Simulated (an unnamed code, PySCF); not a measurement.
Molecule: CH3Si, charge 0, multiplicity 2. It need not be the lowest isomer of its formula. 
Geometry from a B3LYP-D3(BJ)/def2-TZVP (unnamed code) optimisation:
SMILES: C[Si]
```xyz
5

C     -1.1030     0.0446     0.0262
Si     0.7938    -0.0232    -0.0072
H     -1.4093    -0.5919    -0.8203
H     -1.5274     1.0350    -0.1585
H     -1.5592    -0.3861     0.9215
```
Charge 0, spin multiplicity 2.


Wanted: enthalpy of formation at 298 K (from the atomisation energy, B3LYP-D3(BJ)/def2-TZVP harmonic zero-point and thermal terms from the unnamed code, and the atoms' enthalpies of formation in the G2/97 table, which holds older values for B and Si; no spin-orbit terms, and no core term in the frozen-core levels), in kcal/mol. Valence correlation only, unless marked. Open shells are spin-unrestricted. No spin-orbit coupling. Non-relativistic. The coupled-cluster limit lacks core correlation, which all-electron functionals hold. CBS(X,Y): correlation extrapolated as X^-3; Hartree-Fock from the larger set.

```csv
level,program,enthalpy of formation at 298 K (kcal/mol)
HF/6-31G*,unnamed code,169.9
HF/aug-cc-pV(Q+d)Z,unnamed code,166.4
HF/cc-pV(Q+d)Z,unnamed code,166.5
M06-L/def2-TZVPD,PySCF,73.0
PBE0-D3(BJ)/def2-TZVP,unnamed code + dftd3,71.8
PBE0-D4/def2-TZVPD,unnamed code + dftd4,71.7
HSE06/def2-TZVPD,unnamed code,72.6
```

Problem. Estimate the value at CCSD(T)/CBS(cc-pV(T+d)Z,cc-pV(Q+d)Z) as computed with the unnamed code.

Solution. 73.2 kcal/mol, so HSE06/def2-TZVPD differs from it by -0.6 kcal/mol.
